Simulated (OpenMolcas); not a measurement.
# BNH3Cl (SMILES NBCl), step by step

Aim: a series of 20 runs (HF/ANO-XS-MB, CASSCF(2,2)/ANO-XS-VDZ, CASPT2(2,2)/ANO-XS-VDZ, CASPT2[IPEA 0](2,2)/ANO-XS-VDZ, MC-PDFT[trevPBE](2,2)/ANO-XS-VDZ, MC-PDFT[tBLYP](2,2)/ANO-XS-VDZ, CASPT2[IPEA 0.15](2,2)/ANO-XS-VDZ, MC-PDFT[tOPBE](2,2)/ANO-XS-VDZ, and more) of BClH3N. 

The results are computed with OpenMolcas 26.06.

1 further run of the same task is left out (set aside as unsound or not needed).

## Step 1: The molecule

The species is BNH3Cl (6 atoms), meant as a singlet with charge 0. SMILES: `NBCl`. The coordinates come from a PBE0-D4/def2-TZVP relaxation.

Bond lengths: N1–B2 1.383 Å, B2–Cl3 1.768 Å, N1–H4 1.005 Å, N1–H5 1.006 Å, B2–H6 1.191 Å. Angles: N1–B2–Cl3 119.7°, N1–B2–H6 121.5°, Cl3–B2–H6 118.8°, B2–N1–H4 122.2°, B2–N1–H5 123.2°, H4–N1–H5 114.7°.

## Step 2: A single-point energy at HF/ANO-XS-MB (DKH2) (run 1)

File step1.inp:

```
* BClH3N Hartree-Fock
&GATEWAY
Coord
6
bohr
N     -0.74757565    -0.01473986    -1.24343979
B      0.69844278    -0.30027748     0.91406053
Cl     1.00136587     2.24745128     3.05379742
H     -0.96716183    -1.41597179    -2.50691068
H     -1.66031337     1.59587371    -1.67845474
H      1.75517762    -2.23346731     1.37401987
Basis = ANO-XS-MB
Group = NoSym
&SEWARD
Relativistic = R02E00
&SCF
PrOrbitals = 1 2
&LOCALISATION
Occupied
Freeze
Pipek-Mezey
&LOCALISATION
FileOrb = $Project.LocOrb
Virtual
Pipek-Mezey
```

Command:

```sh
$ export MOLCAS_MEM=1860
$ pymolcas step1.inp > step1.log
```

Output:

```text
--- Start Module: gateway ---
[...]
--- Stop Module: gateway /rc=_RC_ALL_IS_WELL_ ---
[...]
      Basis functions           22
[...]
       Convergence after   9 Iterations
[...]
::    Total SCF energy                               -541.6689699161
[...]
      Total spin, S                                     0.0000000000
[...]
      Total electronic charge=   32.000000
      Total            charge=   -0.000000
[...]
      Dipole Moment (debye):
      Origin of the operator (angstrom)=    0.2634    0.6132    0.8114
                   X= -1.6388E+00               Y= -8.7090E-01               Z= -3.2178E+00           Total=  3.7146E+00
      Quadrupole Moment (debye*angstrom):
[...]
--- Start Module: localisation ---
[...]
--- Stop Module: localisation /rc=_RC_ALL_IS_WELL_ ---
--- Start Module: localisation ---
[...]
--- Stop Module: localisation /rc=_RC_ALL_IS_WELL_ ---
[...]
```

Wall time 1.2 s (1 thread of Intel Xeon 6975P-C (Granite Rapids), shared host); peak memory 0.37 GiB.

## Step 3: The vertical excitations at CASSCF(2,2)/ANO-XS-VDZ (DKH2, RICD fitting, 2 states averaged) (run 2)

File step2.inp:

```
&GATEWAY
 COORD
 6
 bohr
 N     -0.74757565    -0.01473986    -1.24343979
 B      0.69844278    -0.30027748     0.91406053
 Cl     1.00136587     2.24745128     3.05379742
 H     -0.96716183    -1.41597179    -2.50691068
 H     -1.66031337     1.59587371    -1.67845474
 H      1.75517762    -2.23346731     1.37401987
 BASIS=ANO-XS-MB
 GROUP=NoSym

&SEWARD
 RELATIVISTIC=R02E00

&RASSCF
 FILEORB=$CurrDir/step1.LocOrb
 ALTER=2
 1 10 16
 1 17 22
 SPIN=1
 NACTEL=2 0 0
 INACTIVE=15
 RAS2=2
 CIROOT=2 2 1
 ORBLISTING=Nothing
>>> COPY $Project.RunFile RUNFIL1
>>> COPY $Project.RasOrb INPORB

&GATEWAY
 COORD
 6
 bohr
 N     -0.74757565    -0.01473986    -1.24343979
 B      0.69844278    -0.30027748     0.91406053
 Cl     1.00136587     2.24745128     3.05379742
 H     -0.96716183    -1.41597179    -2.50691068
 H     -1.66031337     1.59587371    -1.67845474
 H      1.75517762    -2.23346731     1.37401987
 BASIS=ANO-XS-VDZ
 GROUP=NoSym
 RICD

&SEWARD
 RELATIVISTIC=R02E00
>>> COPY $Project.RunFile RUNFIL2

&EXPBAS

&RASSCF
 FILEORB=$Project.ExpOrb
 SPIN=1
 NACTEL=2 0 0
 INACTIVE=15
 RAS2=2
 CIROOT=2 2 1
 ORBLISTING=NoCore
```

Command:

```sh
$ export MOLCAS_MEM=1860
$ pymolcas step2.inp > step2.log
```

Output:

```text
[...]
      Basis functions           22
[...]
      Number of active orbitals                  2
[...]
      Spin quantum number                      0.0
[...]
      Active orbitals                            2
[...]
      Number of CSFs                             3
[...]
      Number of root(s) required                 2
[...]
      Convergence after 53 iterations
[...]
      printout of CI-coefficients larger than  0.05 for root  1
      energy=    -541.658669
      conf/sym  11     Coeff  Weight
             1  20   0.99999 0.99997
[...]
      Natural orbitals and occupation numbers for root  1
      sym 1:   1.999948   0.000052
      Natural orbitals and occupation numbers for root  2
      sym 1:   1.000015   0.999985
      ************************************************************************************************************************
      *                                                    Final results                                                     *
[...]
::    RASSCF root number  1 Total energy:   -541.65866862
::    RASSCF root number  2 Total energy:   -541.36468150
[...]
      Basis functions           37
[...]
--- Start Module: expbas ---
[...]
      Convergence after 21 iterations
[...]
      Natural orbitals and occupation numbers for root  1
      sym 1:   1.999961   0.000039
      Natural orbitals and occupation numbers for root  2
      sym 1:   1.000010   0.999990
      ************************************************************************************************************************
      *                                                    Final results                                                     *
[...]
::    RASSCF root number  1 Total energy:   -541.82434233
::    RASSCF root number  2 Total energy:   -541.52492302
[...]
      Total electronic charge=   32.000000
      Total            charge=   -0.000000
[...]
```

Wall time 3.6 s (1 thread of Intel Xeon 6975P-C (Granite Rapids), shared host); peak memory 0.37 GiB.

Runs 3 to 8 aren't shown in full; the table further down has their settings and results.

## Step 4: Energy and gradient at CASSCF(2,2)/ANO-XS-VDZ (DKH2, RICD fitting, 2 states averaged, root 1) (run 9)

File step9.input:

```
&GATEWAY
Coord
6
bohr
N     -0.74757565    -0.01473986    -1.24343979
B      0.69844278    -0.30027748     0.91406053
Cl     1.00136587     2.24745128     3.05379742
H     -0.96716183    -1.41597179    -2.50691068
H     -1.66031337     1.59587371    -1.67845474
H      1.75517762    -2.23346731     1.37401987
Basis
ANO-XS-VDZ
Group
NoSym
RICD
&SEWARD
Relativistic
R02E00
&RASSCF
FileOrb
$CurrDir/step2.RasOrb
Spin
1
Nactel
2 0 0
Inactive
15
Ras2
2
CIRoot
2 2 1
RlxRoot
1
OrbListing
NoCore
&ALASKA
```

Command:

```sh
$ export MOLCAS_MEM=1860
$ pymolcas step9.input > step9.log
```

Output:

```text
--- Start Module: gateway ---
[...]
--- Stop Module: gateway /rc=_RC_ALL_IS_WELL_ ---
[...]
      Basis functions           37
[...]
      Number of active orbitals                  2
[...]
      Spin quantum number                      0.0
[...]
      Active orbitals                            2
[...]
      Number of CSFs                             3
[...]
      Number of root(s) required                 2
[...]
      Convergence after  4 iterations
[...]
      printout of CI-coefficients larger than  0.05 for root  1
      energy=    -541.824342
      conf/sym  11     Coeff  Weight
             1  20   0.99999 0.99998
[...]
      Natural orbitals and occupation numbers for root  1
      sym 1:   1.999961   0.000039
      Natural orbitals and occupation numbers for root  2
      sym 1:   1.000010   0.999990
      ************************************************************************************************************************
      *                                                    Final results                                                     *
[...]
::    RASSCF root number  1 Total energy:   -541.82434217
::    RASSCF root number  2 Total energy:   -541.52492318
[...]
      Total electronic charge=   32.000000
      Total            charge=   -0.000000
[...]
--- Start Module: mclr ---
[...]
      Dipole Moment (debye):
      Origin of the operator (angstrom)=    0.2634    0.6132    0.8114
                   X= -1.2785E+00               Y= -1.9219E+00               Z= -3.3145E+00           Total=  4.0391E+00
      Quadrupole Moment (debye*angstrom):
[...]
--- Stop Module: mclr /rc=_RC_ALL_IS_WELL_ ---
--- Start Module: alaska ---
[...]
--- Stop Module: alaska /rc=_RC_ALL_IS_WELL_ ---
[...]
```

It took 1.7 s on 1 thread of Intel Xeon 6975P-C (Granite Rapids), shared host; peak memory 0.083 GiB.

Runs 10 to 19 aren't shown in full; the table further down has their settings and results.

## Step 5: A structure relaxation at CASSCF(2,2)/ANO-XS-VDZ (DKH2, RICD fitting) (run 20)

File step20.inp:

```
&GATEWAY
  COORD
  6
  bohr
  N     -0.74757565    -0.01473986    -1.24343979
  B      0.69844278    -0.30027748     0.91406053
  Cl     1.00136587     2.24745128     3.05379742
  H     -0.96716183    -1.41597179    -2.50691068
  H     -1.66031337     1.59587371    -1.67845474
  H      1.75517762    -2.23346731     1.37401987
  BASIS=ANO-XS-VDZ
  GROUP=NoSym
  RICD
>>> COPY $CurrDir/step2.RasOrb $Project.RasOrb
>>> EXPORT MOLCAS_MAXITER=40
>>> Do While

&SEWARD
  RELATIVISTIC=R02E00

&RASSCF
  FILEORB=$Project.RasOrb
  SPIN=1
  NACTEL=2 0 0
  INACTIVE=15
  RAS2=2
  ORBLISTING=Nothing

&SLAPAF
>>> EndDo
```

Command:

```sh
$ export MOLCAS_MEM=1860
$ pymolcas step20.inp > step20.log
```

Output:

```text
--- Start Module: gateway ---
[...]
      Basis functions           37
[...]
      Number of active orbitals                  2
[...]
      Spin quantum number                      0.0
[...]
      Active orbitals                            2
[...]
      Number of CSFs                             3
[...]
      Number of root(s) required                 1
[...]
      Convergence after 58 iterations
[...]
      printout of CI-coefficients larger than  0.05 for root  1
      energy=    -541.849183
      conf/sym  11     Coeff  Weight
             1  20   0.99492 0.98987
             3  02  -0.10066 0.01013
      Natural orbitals and occupation numbers for root  1
      sym 1:   1.979737   0.020263
      ************************************************************************************************************************
      *                                                    Final results                                                     *
[...]
::    RASSCF root number  1 Total energy:   -541.84918350
[...]
--- Start Module: slapaf ---
[...]
      Convergence after  4 iterations
[...]
      Natural orbitals and occupation numbers for root  1
      sym 1:   1.979192   0.020808
      ************************************************************************************************************************
      *                                                    Final results                                                     *
[...]
::    RASSCF root number  1 Total energy:   -541.85150101
[...]
      Total electronic charge=   32.000000
      Total            charge=   -0.000000
[...]
      Dipole Moment (debye):
      Origin of the operator (angstrom)=    0.2664    0.6266    0.8266
                   X= -1.3963E+00               Y= -1.5492E+00               Z= -3.3104E+00           Total=  3.9126E+00
      Quadrupole Moment (debye*angstrom):
[...]
```

Run time: 8.4 s. Hardware: 1 thread of Intel Xeon 6975P-C (Granite Rapids), shared host; peak memory 0.089 GiB.

The path in brief:

| step | energy from the first frame kept (eV) | largest force (eV/Å) |
| --- | --- | --- |
| 0 | 0.0000 | 1.5782 |
| 1 | -0.0321 | 1.0852 |
| 2 | -0.0353 | 1.1641 |
| 3 | -0.0618 | 0.2925 |
| 4 | -0.0628 | 0.0722 |
| 5 | -0.0630 | 0.0445 |
| 6 | -0.0631 | 0.0118 |

After the run. Bond lengths: N1–B2 1.394 Å, B2–Cl3 1.841 Å, N1–H4 0.997 Å, N1–H5 0.998 Å, B2–H6 1.185 Å. Angles: N1–B2–Cl3 119.1°, N1–B2–H6 123.4°, Cl3–B2–H6 117.5°, B2–N1–H4 121.6°, B2–N1–H5 123.3°, H4–N1–H5 115.1°.

## Step 6: All runs side by side

| run | level | task | swaps | partner | energy (Eh) | dipole moment (D) of the reference | wall time |
| --- | --- | --- | --- | --- | --- | --- | --- |
| 1 | HF/ANO-XS-MB (DKH2) | energy | – | base | -541.668970 | 3.71 | 1.2 s |
| 2 | CASSCF(2,2)/ANO-XS-VDZ (DKH2, RICD fitting, 2 states averaged) | excited | 2 | base | -541.824342 | 4.32 | 3.6 s |
| 3 | CASSCF(2,2)/ANO-XS-VDZ (DKH2, RICD fitting, 2 states averaged) | excited | 0 | base | -541.824342 | 4.32 | 1.3 s |
| 4 | CASPT2(2,2)/ANO-XS-VDZ (DKH2, RICD fitting, ipea shift 0.25 Eh, pt2 variant SS, real shift 0.1 Eh, 2 states averaged) | excited | 0 | rattled | -541.940138 | 4.63 | 1.7 s |
| 5 | CASPT2[IPEA 0](2,2)/ANO-XS-VDZ (DKH2, RICD fitting, ipea shift 0 Eh, pt2 variant SS, real shift 0.2 Eh) | energy | 0 | triplet | -541.745762 | 2.67 | 1.4 s |
| 6 | MC-PDFT[trevPBE](2,2)/ANO-XS-VDZ (DKH2, RICD fitting) | scan | 0 | base | -542.965274 | – | 16 s |
| 7 | MC-PDFT[tBLYP](2,2)/ANO-XS-VDZ (DKH2, RICD fitting, 2 states averaged) | excited | 0 | base | -543.017303 | – | 1.7 s |
| 8 | CASPT2[IPEA 0.15](2,2)/ANO-XS-VDZ (DKH2, RICD fitting, ipea shift 0.15 Eh, pt2 variant MS, real shift 0.2 Eh, 2 states averaged) | spin-orbit | 0 | base | -542.032140 | – | 2.3 s |
| 9 | CASSCF(2,2)/ANO-XS-VDZ (DKH2, RICD fitting, 2 states averaged, root 1) | gradient | 0 | base | -541.824342 | 4.32 | 1.7 s |
| 10 | CASPT2(2,2)/ANO-XS-VDZ (DKH2, RICD fitting, casscf solver Home, ipea shift 0.25 Eh, pt2 variant MS, 2 states averaged) | excited | 0 | base | -542.032691 | 4.32 | 1.4 s |
| 11 | MC-PDFT[trevPBE](2,2)/ANO-XS-VDZ (DKH2, RICD fitting) | scan | 0 | base | -542.965274 | – | 16 s |
| 12 | CASSCF(2,2)/ANO-XS-VDZ (DKH2, RICD fitting, 2 states averaged) | crossing | 0 | base | not converged | – | 1.7 min |
| 13 | MC-PDFT[tOPBE](2,2)/ANO-XS-VDZ (DKH2, RICD fitting, 2 states averaged) | excited | 0 | base | -542.996561 | 4.32 | 1.7 s |
| 14 | CASPT2[IPEA 0.15](2,2)/ANO-XS-VDZ (DKH2, RICD fitting, ipea shift 0.15 Eh, pt2 variant SS, 2 states averaged) | excited | 0 | base | -542.033328 | 4.32 | 1.4 s |
| 15 | MRCI(2,2)/ANO-XS-VDZ (DKH2, 2 states averaged) | excited | 0 | base | -542.042946 | 4.31 | 2.4 s |
| 16 | MC-PDFT[tPBE](2,2)/ANO-XS-VDZ (DKH2, RICD fitting) | gradient | 0 | base | -542.770807 | 3.61 | 3.9 s |
| 17 | SC-NEVPT2(2,2)/ANO-XS-VDZ (DKH2, RICD fitting, pt2 variant QD-SC-NEVPT2, 2 states averaged) | excited | 0 | base | -542.037946 | 4.32 | 1.4 s |
| 18 | CASPT2(2,2)/ANO-XS-VDZ (DKH2, RICD fitting, ipea shift 0.25 Eh, pt2 variant XMS, 2 states averaged) | excited | 0 | base | -542.037206 | 4.32 | 1.6 s |
| 19 | CASPT2[IPEA 0.5](2,2)/ANO-XS-VDZ (DKH2, RICD fitting, ipea shift 0.5 Eh, pt2 variant MS, 2 states averaged) | excited | 0 | base | -542.031370 | 4.32 | 1.4 s |
| 20 | CASSCF(2,2)/ANO-XS-VDZ (DKH2, RICD fitting) | optimise | 0 | base | -541.851501 | 3.91 | 8.4 s |

## Step 7: Summary of results

| quantity | value |
| --- | --- |
| run 20, CASSCF(2,2)/ANO-XS-VDZ: total energy at the end | -541.85150 Eh |
| run 20, CASSCF(2,2)/ANO-XS-VDZ: dipole moment (CASSCF density) | 3.91 D |

What this shows: In run 1 the basis is minimal, so the values are rough. All runs together took 2.9 min, the longest 1.7 min. 1 of the 20 runs did not end normally.
